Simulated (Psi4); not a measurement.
**A workflow on CH2BCl (SMILES B[C]Cl)**

Wanted: a geometry optimisation (triplet CH2BCl, U-r2SCAN/cc-pVDZ), then the energy (doublet CH2BCl+, U-r2SCAN/cc-pVDZ), then a structure relaxation (doublet CH2BCl+, U-r2SCAN/cc-pVDZ) of CH2BCl. 

Program for the calculation: Psi4 1.11.

## 1. The system as given

CH2BCl has 5 atoms, charge 0, and is taken as a triplet. SMILES: `B[C]Cl`. Geometry: relaxed at GFN2-xTB. The run starts from this shape.

Bond lengths: B1–C2 1.474 Å, C2–Cl3 1.628 Å, B1–H4 1.177 Å, B1–H5 1.169 Å. Angles: B1–C2–Cl3 141.8°, C2–B1–H4 120.1°, C2–B1–H5 119.8°, H4–B1–H5 120.1°.

## 2. A geometry optimisation at U-r2SCAN/cc-pVDZ (density fitting) (run 1)

calc.inp reads:

```
memory 1600 MB

molecule molecule1 {
  0 3
  B      0.414180     0.139370    -0.472520
  C     -0.487440     0.280880     0.684730
  Cl    -1.470630    -0.583120     1.652980
  H      0.575730    -0.915570    -0.969770
  H      0.968160     1.078440    -0.895430
}

set globals {
  basis     cc-pVDZ
  reference uks
}

opt('r2scan')
```

Run with:

```
$ psi4 -i calc.inp -o calc.out -n 1
```

calc.out:

```text
Psi4 1.11 release

gradient() will perform analytic gradient computation.

   => Loading Basis Set <=

    Name: CC-PVDZ
    Role: ORBITAL
    Keyword: BASIS

         ---------------------------------------------------------
                                   SCF
                              UKS Reference
                        1 Threads,   1525 MiB Core
         ---------------------------------------------------------

  ==> Geometry <==

    Molecular point group: c1
    Full point group: C1

    Geometry (in Angstrom), charge = 0, multiplicity = 3:

       Center              X                  Y                   Z               Mass
    ------------   -----------------  -----------------  -----------------  -----------------
         B            1.266929981230     0.394762456463    -1.454915746289    11.009305360000
         C            0.365309981230     0.536272456463    -0.297665746289    12.000000000000
         CL          -0.617880018770    -0.327727543537     0.670584253711    34.968852682000
         H            1.428479981230    -0.660177543537    -1.952165746289     1.007825032230
         H            1.820909981230     1.333832456463    -1.877825746289     1.007825032230

  Running in c1 symmetry.

  Rotational constants: A =      3.86957  B =      0.18263  C =      0.17440 [cm^-1]
  Rotational constants: A = 116006.82637  B =   5475.01246  C =   5228.26425 [MHz]
  Nuclear repulsion =   71.802307569803247

  Charge       = 0
  Multiplicity = 3
  Electrons    = 30
  Nalpha       = 16
  Nbeta        = 14

  ==> Algorithm <==

  SCF Algorithm Type is DF.
  DIIS enabled.
  MOM disabled.
  Fractional occupation disabled.
  Guess Type is SAD.
  Energy threshold   = 1.00e-08
  Density threshold  = 1.00e-08
  Integral threshold = 1.00e-12

  ==> Primary Basis <==

  Basis Set: CC-PVDZ
    Blend: CC-PVDZ
    Number of shells: 26
    Number of basis functions: 56
    Number of Cartesian functions: 59
    Spherical Harmonics?: true
    Max angular momentum: 2

  ==> DFT Potential <==

   => LibXC <=

    Version 7.1.2

   => Composite Functional: R2SCAN <=

    r2SCAN Meta-GGA XC Functional  (0.1021/acs.jpclett.0c02405)

    Deriv               =              1
    GGA                 =           TRUE
    Meta                =           TRUE

    Exchange Hybrid     =          FALSE
    MP2 Hybrid          =          FALSE

   => Exchange Functionals <=

    1.0000   XC_MGGA_X_R2SCAN

   => Correlation Functionals <=

    1.0000   XC_MGGA_C_R2SCAN

   => LibXC Density Thresholds  <==

    XC_MGGA_C_R2SCAN:  1.00E-15
    XC_MGGA_X_R2SCAN:  1.00E-11

   => Molecular Quadrature <=

    Radial Scheme          =       TREUTLER
    Pruning Scheme         =           NONE
    Nuclear Scheme         =       TREUTLER

    Blocking Scheme        =         OCTREE
    BS radius alpha        =              1
    Pruning alpha          =              1
    Radial Points          =             75
    Spherical Points       =            302
    Total Points           =         107543
    Total Blocks           =            860
    Max Points             =            256
    Max Functions          =             56
    Weights Tolerance      =       1.00E-15

   => Loading Basis Set <=

    Name: (CC-PVDZ AUX)
    Role: JKFIT
    Keyword: DF_BASIS_SCF

  ==> Integral Setup <==

  DFHelper Memory: AOs need 0.008 GiB; user supplied 0.714 GiB.
  SCF_SUBTYPE=INCORE selected. In-core MEM_DF algorithm will be used.
  Using in-core AOs.

  ==> MemDFJK: Density-Fitted J/K Matrices <==

    J tasked:                   Yes
    K tasked:                    No
    wK tasked:                   No
    Memory [MiB]:               731
    Algorithm:                 Core
    Schwarz Cutoff:           1E-12
    Mask sparsity (%):       0.0000
    Fitting Condition:        1E-10

   => Auxiliary Basis Set <=

  Basis Set: (CC-PVDZ AUX)
    Blend: CC-PVDZ-JKFIT
    Number of shells: 102
    Number of basis functions: 298
    Number of Cartesian functions: 342
    Spherical Harmonics?: true
    Max angular momentum: 3

  Cached 100.0% of DFT collocation blocks in 0.403 [GiB].

  Minimum eigenvalue in the overlap matrix is 8.3313602012E-03.
  Reciprocal condition number of the overlap matrix is 1.9726395771E-03.
    Using symmetric orthogonalization.

  ==> Pre-Iterations <==

  SCF Guess: Superposition of Atomic Densities via on-the-fly atomic UHF (no occupation information).

   -------------------------
    Irrep   Nso     Nmo
   -------------------------
     A         56      56
   -------------------------
    Total      56      56
   -------------------------

  ==> Iterations <==

                           Total Energy        Delta E     RMS |[F,P]|

[... 3 lines left out ...]
   @DF-UKS iter   3:  -524.14452204910265   -9.69289e-01   2.50756e-03 DIIS/ADIIS
[... 4 lines left out ...]
   @DF-UKS iter   8:  -524.15991282945538   -2.20944e-06   9.40934e-06 DIIS
[... 4 lines left out ...]
   @DF-UKS iter  13:  -524.15991307110301   -8.86757e-12   1.24154e-08 DIIS
[... 12 lines left out ...]
   @S^2 Observed:                2.008990060E+00
[... 51 lines left out ...]
    Nuclear Repulsion Energy =             71.8023075698032471
[... 4 lines left out ...]
    VV10 Nonlocal Energy =                  0.0000000000000000
[... 100 lines left out ...]
    Weights Tolerance      =       1.00E-15
[... 137 lines left out ...]
    Weights Tolerance      =       1.00E-15
[... 61 lines left out ...]
   @DF-UKS iter   3:  -524.16288809907167   -1.99844e-04   1.08265e-04 DIIS/ADIIS
[... 4 lines left out ...]
   @DF-UKS iter   8:  -524.16290979315227   -8.45489e-10   1.69888e-07 DIIS
[... 12 lines left out ...]
   @S^2 Expected:                2.000000000E+00
[... 11 lines left out ...]
  @DF-UKS Final Energy:  -524.16290979322719
[... 7 lines left out ...]
    Empirical Dispersion Energy =           0.0000000000000000
[... 27 lines left out ...]
 Dipole Z            :          3.0136487           -2.8578097            0.1558390
[... 99 lines left out ...]
	  Convergence Criteria     1.00e-06 *    3.00e-04 *             o    1.20e-03 *             o
[... 99 lines left out ...]
   @DF-UKS iter   2:  -524.16330035190174    1.44635e-05   1.79732e-04 DIIS/ADIIS
[... 4 lines left out ...]
   @DF-UKS iter   7:  -524.16336252548524   -5.48675e-09   2.59421e-07 DIIS
[... 12 lines left out ...]
   @Spin Contamination Metric:   9.026167637E-03
[... 5 lines left out ...]
    Final Occupation by Irrep:
[... 13 lines left out ...]
    DFT Exchange-Correlation Energy =     -38.3187352211185583
[... 27 lines left out ...]
 Dipole Y            :         -0.7130564            0.5811164           -0.1319400
[... 98 lines left out ...]
	   Step    Total Energy     Delta E     Max Force     RMS Force      Max Disp      RMS Disp
[... 105 lines left out ...]
   @DF-UKS iter   1:  -524.16346231874763   -3.07445e-03   1.11634e-04 DIIS/ADIIS
[... 4 lines left out ...]
   @DF-UKS iter   6:  -524.16349142556851   -5.04017e-08   1.29637e-06 DIIS
[... 4 lines left out ...]
  Energy and wave function converged.
[... 12 lines left out ...]
   @S   Observed:                1.000000000E+00
[... 14 lines left out ...]
    Two-Electron Energy =                 303.1555995363790430
[... 27 lines left out ...]
 Dipole X            :         -2.5377328            2.4168940           -0.1208388
[... 94 lines left out ...]
	Measures of convergence in internal coordinates in au.
[... 104 lines left out ...]
   @DF-UKS iter   0:  -524.16283289773355   -5.24163e+02   5.82500e-04
[... 4 lines left out ...]
   @DF-UKS iter   5:  -524.16337455388884   -2.32203e-07   1.85016e-06 DIIS
[... 4 lines left out ...]
   @DF-UKS iter  10:  -524.16337456306439   -4.54747e-13   2.55465e-09 DIIS
[... 12 lines left out ...]
   @S   Expected:                1.000000000E+00
[... 14 lines left out ...]
    One-Electron Energy =                -859.3564389256957838
[... 4 lines left out ...]
    Total Energy =                       -524.1633745630643944
[... 116 lines left out ...]
	                                 ==> Convergence Check <==
[... 98 lines left out ...]
                           Total Energy        Delta E     RMS |[F,P]|
[... 5 lines left out ...]
   @DF-UKS iter   4:  -524.16351825444917   -5.19639e-07   6.10306e-06 DIIS
[... 4 lines left out ...]
   @DF-UKS iter   9:  -524.16351837573302   -7.95808e-12   7.58405e-09 DIIS
[... 12 lines left out ...]
   @S   Expected:                1.000000000E+00
[... 14 lines left out ...]
    One-Electron Energy =                -859.3313736594133161
[... 4 lines left out ...]
    Total Energy =                       -524.1635183757330196
[... 116 lines left out ...]
	                                 ==> Convergence Check <==
[... 98 lines left out ...]
                           Total Energy        Delta E     RMS |[F,P]|
[... 5 lines left out ...]
   @DF-UKS iter   4:  -524.16351927970595   -3.29749e-09   4.25164e-07 DIIS
[... 4 lines left out ...]
  Energy and wave function converged.
[... 12 lines left out ...]
   @S   Observed:                1.000000000E+00
[... 38 lines left out ...]
    Final Occupation by Irrep:
              A
    DOCC [    14 ]
    SOCC [     2 ]
    NA   [    16 ]
    NB   [    14 ]

  @DF-UKS Final Energy:  -524.16351928024835

   => Energetics <=

    Nuclear Repulsion Energy =             70.3025285740836949
    One-Electron Energy =                -859.3550998491575683
    Two-Electron Energy =                 303.2078699076020598
    DFT Exchange-Correlation Energy =     -38.3188179127765380
    Empirical Dispersion Energy =           0.0000000000000000
    VV10 Nonlocal Energy =                  0.0000000000000000
    Total Energy =                       -524.1635192802483516

  UHF NO Occupations:
  HONO-2 :   14  A 1.9980643
  HONO-1 :   15  A 1.0000000
  HONO-0 :   16  A 1.0000000
  LUNO+0 :   17  A 0.0019357
  LUNO+1 :   18  A 0.0012201
  LUNO+2 :   19  A 0.0006920
  LUNO+3 :   20  A 0.0002950

Computation Completed

Properties will be evaluated at   0.000000,   0.000000,   0.000000 [a0]

Properties computed using the SCF density matrix

 Multipole Moments:

 ------------------------------------------------------------------------------------
     Multipole            Electronic (a.u.)      Nuclear  (a.u.)        Total (a.u.)
 ------------------------------------------------------------------------------------

 L = 1.  Multiply by 2.5417464519 to convert [e a0] to [Debye]
 Dipole X            :         -2.5134639            2.3984953           -0.1149686
 Dipole Y            :         -0.7154218            0.5897986           -0.1256232
 Dipole Z            :          2.9084288           -2.8013283            0.1071005
 Magnitude           :                                                    0.2011703

 ------------------------------------------------------------------------------------

	total time  =          6 seconds =       0.10 minutes

         ------------------------------------------------------------
                                   SCF GRAD
         ------------------------------------------------------------

  ==> Geometry <==

    Molecular point group: c1
    Full point group: C1

    Geometry (in Angstrom), charge = 0, multiplicity = 3:

       Center              X                  Y                   Z               Mass
    ------------   -----------------  -----------------  -----------------  -----------------
         B            1.269270109311     0.432107262418    -1.447759191528    11.009305360000
         C            0.355732534259     0.643112793739    -0.258787613959    12.000000000000
         CL          -0.615313521100    -0.376926221333     0.654747190877    34.968852682000
         H            1.392480481384    -0.677064856222    -1.913193901322     1.007825032230
         H            1.856332694578     1.377705501282    -1.908385781450     1.007825032230

  Nuclear repulsion =   70.302528574083695

   => Molecular Quadrature <=

    Radial Scheme          =       TREUTLER
    Pruning Scheme         =           NONE
    Nuclear Scheme         =       TREUTLER

    Blocking Scheme        =         OCTREE
    BS radius alpha        =              1
    Pruning alpha          =              1
    Radial Points          =             75
    Spherical Points       =            302
    Total Points           =         107567
    Total Blocks           =            864
    Max Points             =            255
    Max Functions          =             56
    Weights Tolerance      =       1.00E-15

  -Total Gradient:
     Atom            X                  Y                   Z
    ------   -----------------  -----------------  -----------------
       1        0.000272339973    -0.000207709945    -0.000293579263
       2        0.000404726084     0.000220090219    -0.000466177702
       3        0.000217873911     0.000132549583    -0.000232177118
       4        0.000238729906     0.000057179151    -0.000316431555
       5        0.000280824070    -0.000062006819    -0.000401945009

	total time  =          2 seconds =       0.03 minutes

    			-----------------------------------------

    			 OPTKING 3.0: for geometry optimizations

    			        with contributions from

    			-----------------------------------------

	                            ===> Fragment 1 <==

	 Z (Atomic Numbers)          Masses                          Geom
	       5.000000            11.009305          2.39857289  0.81656438 -2.73586837
	       6.000000            12.000000          0.67223706  1.21530705 -0.48903772
	      17.000000            34.968853         -1.16277404 -0.71228733  1.23729287
	       1.000000             1.007825          2.63140674 -1.27946715 -3.61541250
	       1.000000             1.007825          3.50796039  2.60348608 -3.60632647

	 - Coordinate -           - BOHR/RAD -       - ANG/DEG -
	 R(1,2)           =         2.861377           1.514176
	 R(1,4)           =         2.284985           1.209162
	 R(1,5)           =         2.276297           1.204564
[... 6 lines of this table left out ...]
	 D(3,2,1,5)       =         3.141049         179.968852

	        --- Internal Coordinate Step in ANG or DEG, aJ/ANG or AJ/DEG ---
	-------------------------------------------------------------------------------
	           Coordinate      Previous         Force          Change          New
	           ----------      --------        ------          ------        ------
	               R(1,2)       1.51418        0.00049        0.00011       1.51429
	               R(1,4)       1.20916        0.00074        0.00022       1.20938
	               R(1,5)       1.20456        0.00015       -0.00002       1.20454
[... 6 lines of this table left out ...]
	           D(3,2,1,5)     179.96885        0.00000        0.03014     179.99899
	-------------------------------------------------------------------------------

	                                 ==> Convergence Check <==

	Measures of convergence in internal coordinates in au.

	Criteria marked as inactive (o), active & met (*), and active & unmet ( ).

	----------------------------------------------------------------------------------------------
	   Step    Total Energy     Delta E     Max Force     RMS Force      Max Disp      RMS Disp
	----------------------------------------------------------------------------------------------
	  Convergence Criteria     1.00e-06 *    3.00e-04 *             o    1.20e-03 *             o
	----------------------------------------------------------------------------------------------
	     7    -524.16351928   -9.05e-07 *    1.22e-04 *    7.11e-05 o    1.59e-03      7.25e-04 o  ~
	----------------------------------------------------------------------------------------------

Next Geometry in Ang
	Fragment 1 (Ang)

	    B   1.2691181444   0.4328070395  -1.4478775715
	    C   0.3555798498   0.6432161728  -0.2586561429
	   Cl  -0.6149230423  -0.3775907068   0.6542234838
	    H   1.3917260403  -0.6771607629  -1.9121504229
	    H   1.8570013062   1.3776627373  -1.9089186438

    Final optimized geometry and variables:
    Molecular point group: c1
    Full point group: C1

    Geometry (in Angstrom), charge = 0, multiplicity = 3:

    B            1.269270109311     0.432107262418    -1.447759191528
    C            0.355732534259     0.643112793739    -0.258787613959
    CL          -0.615313521100    -0.376926221333     0.654747190877
    H            1.392480481384    -0.677064856222    -1.913193901322
    H            1.856332694578     1.377705501282    -1.908385781450

    Psi4 run time: 0:01:13.62

[set-up sections that repeat, and orbital energies of the middle runs, are left out above]
```

The script printed:

```text
Optimizer: Optimization complete!
```

It took 75 s on 1 thread of Intel Xeon Platinum 8375C at 2.90GHz (Ice Lake), shared host; peak memory 0.71 GiB.

Steps, from the record of the run:

```tsv
step	energy from the first frame kept (eV)	largest force (eV/Å)
0	0.0000	1.3030
1	-0.0815	0.5952
2	-0.0939	0.2186
3	-0.0974	0.0900
4	-0.0942	0.2517
5	-0.0981	0.0441
6	-0.0981	0.0337
```

After the run. Bond lengths: B1–C2 1.514 Å, C2–Cl3 1.679 Å, B1–H4 1.209 Å, B1–H5 1.205 Å. Angles: B1–C2–Cl3 133.8°, C2–B1–H4 119.4°, C2–B1–H5 119.0°, H4–B1–H5 121.5°.

## 3. The doublet cation: a single-point energy at U-r2SCAN/cc-pVDZ (density fitting) (run 2)

job.inp reads:

```
memory 1600 mb

molecule system {
  1 2
  B
  C 1 1.514175
  Cl 2 1.678677 1 133.76015
  H 1 1.209162 2 119.44312 3 0.02859
  H 1 1.204565 4 121.54983 2 -179.93867
  units angstrom
}

set basis cc-pVDZ
set reference uks

energy("r2scan")
print_variables()
```

Run with:

```
$ psi4 -n 1 job.inp job.out
```

job.out (excerpt; [...] marks lines left out):

```text
[...]
  Running in c1 symmetry.
[...]
  Nuclear repulsion =   70.302527519423563
[...]
  Multiplicity = 2
[...]
  Nalpha       = 15
  Nbeta        = 14
[...]
    Number of basis functions: 56
[...]
   @DF-UKS iter   1:  -523.45621649018233    2.84617e-01   1.20986e-02 ADIIS/DIIS
[...]
   @DF-UKS iter  13:  -523.80988452776546   -1.88555e-08   4.98158e-07 DIIS
[...]
   @S^2 Observed:                7.627370758E-01
[...]
    Orbital Energies [Eh]
    ---------------------
    Alpha Occupied:
       1A   -101.552934     2A    -10.471984     3A     -9.711805
       4A     -7.456852     5A     -7.448421     6A     -7.447376
       7A     -6.928724     8A     -1.153779     9A     -0.905833
      10A     -0.752019    11A     -0.649718    12A     -0.648606
      13A     -0.631530    14A     -0.564717    15A     -0.507617
    Alpha Virtual:
      16A     -0.471822    17A     -0.288906    18A     -0.251617
      19A     -0.074256    20A     -0.059296    21A      0.002937
      22A      0.056489    23A      0.107579    24A      0.111121
      25A      0.130634    26A      0.197907    27A      0.252548
[...]
  @DF-UKS Final Energy:  -523.80988452776546
   => Energetics <=
    Nuclear Repulsion Energy =             70.3025275194235633
    One-Electron Energy =                -850.9555036703658288
    Two-Electron Energy =                 294.7680149226918047
    DFT Exchange-Correlation Energy =     -37.9249232995149370
    Empirical Dispersion Energy =           0.0000000000000000
    VV10 Nonlocal Energy =                  0.0000000000000000
    Total Energy =                       -523.8098845277654618
[...]
 Multipole Moments:
 ------------------------------------------------------------------------------------
     Multipole            Electronic (a.u.)      Nuclear  (a.u.)        Total (a.u.)
 ------------------------------------------------------------------------------------
 L = 1.  Multiply by 2.5417464519 to convert [e a0] to [Debye]
 Dipole X            :          0.0011766           -0.0010298            0.0001468
 Dipole Y            :         -0.7890159            1.1144582            0.3254424
 Dipole Z            :          2.6775476           -3.5645581           -0.8870104
 Magnitude           :                                                    0.9448281
[...]
```

It took 13 s on 1 thread of Intel Xeon Platinum 8375C at 2.90GHz (Ice Lake), shared host; peak memory 0.66 GiB.

(Continued in part 2 of 2.)
